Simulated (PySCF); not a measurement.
**cyclopropylacetonitrile (N#CCC1CC1, C$_{5}$H$_{7}$N)**

Geometry (Å), atoms numbered from 1 in this order:
```xyz
13

N    -2.6373    1.4857   -1.2794
C    -2.0069    0.6805   -0.7546
C    -1.1978   -0.3401   -0.1021
C     0.2685   -0.2154   -0.4362
C     1.1155    0.7480    0.3299
C     1.2764   -0.7269    0.5436
H    -1.5836   -1.3214   -0.3959
H    -1.3451   -0.2521    0.9788
H     0.4988   -0.3397   -1.4882
H     1.8929    1.2800   -0.2024
H     0.6350    1.3241    1.1118
H     0.9085   -1.1473    1.4722
H     2.1643   -1.2094    0.1563
```

Method: PySCF 2.14.0, quadratic response CAM-B3LYP/def2-TZVPD first hyperpolarisability, Taylor convention, gas phase. Geometry: PBE0-D3(BJ)/def2-TZVP.

Give the tensor of the second harmonic β(−2ω;ω,ω) at 1064 nm in the axes of these coordinates.

In au, Taylor convention; rows are the first index (the induced dipole):
```
      xx    yy     zz    xy    xz    yz
x  +18.0  -0.5   -2.1  -6.9  +6.4  -5.8
y   -6.9  +8.2   +2.0  -0.6  -5.8  -4.8
z   +6.5  -4.7  -23.1  -5.9  -2.0  +2.0
```
Norm of βᵢ = ⅓ Σⱼ (βᵢⱼⱼ + βⱼᵢⱼ + βⱼⱼᵢ): 26.6 au, hyper-Rayleigh value 14.0 au.

The PySCF run behind this (13 atoms in its input) needed 54 s of wall time on one thread of Intel Xeon Platinum 8488C, with a peak memory of 1 GiB. The host was shared with other jobs.
